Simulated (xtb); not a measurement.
xtb input:

```bash
xtb mol.xyz --gfn 2 --ohess tight --chrg 0 --uhf 1
```
mol.xyz:
```
12

C     -0.04013566     0.12319977     0.13402981
C     -0.05642046     0.88540795     1.36385827
C     -0.07240428    -0.69497273     1.39523230
C      0.70577124     0.07519474    -1.12914329
C     -0.83564251     0.08697218    -1.13269184
H      0.87154242     1.40504400     1.73837972
H     -0.95216994    -1.19545571     1.66567666
H      0.80486865    -1.19586562     1.70425743
H      1.21929502    -0.83417219    -1.47389566
H      1.16048293     1.03263629    -1.43856001
H     -1.33073944    -0.79637187    -1.40877851
H     -1.34564123     1.03283480    -1.42100833
```

What final total energy does it print?

-14.11996 Eh (GFN2-xTB).
